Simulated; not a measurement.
Consider the substitution at a C–O bond: `CCCOCC` + NH₃ → `CCCN` + `CCO`.

Computed with an electronic-structure code on PBE0-D4/def2-TZVP structures; ΔE is electronic, products minus reactants. CCSD(T)/CBS is the MP2 limit (def2-TZVPP, def2-QZVPP) plus CCSD(T) − MP2 in def2-TZVPP, frozen cores. This one scheme is used for every species. DFT in def2-TZVPP. B3LYP here is the variant with VWN-RPA as its local correlation; programs differ in this. Each species was taken in one conformer, which may not be the lowest.

```tsv
species	B3LYP-D4 energy (Eh)
`CCCOCC`	-273.10857
NH₃	-56.58929
`CCCN`	-174.57655
`CCO`	-155.11881
```

Q: Work out ΔE.

A: ΔE = (-174.57655) + (-155.11881) − (-273.10857) − (-56.58929) = 0.00250 Eh = +1.6 kcal/mol. CCSD(T)/CBS gives +1.2 kcal/mol.

Largest T1 diagnostic among the species: 0.010.

In def2-TZVPP, CCSD(T) changes the Hartree–Fock value by +0.9 kcal/mol (the triples alone add +0.3 kcal/mol) and MP2 changes it by +0.8 kcal/mol. The D4 term adds +1.1 kcal/mol with B3LYP and +0.7 kcal/mol with PBE0; it sums over pairs of atoms, weighted by their polarisabilities, and B3LYP, whose exchange is more repulsive, gets the larger term.

Wall-clock times of runs on species here: PBE0-D4/def2-TZVP vibrational analysis (3 runs), 7.5 s to 1.7 min each. They ran on 2 to 4 threads of AMD EPYC 7R13 or Arm Neoverse V2 (where recorded). Some shared hosts; development build.
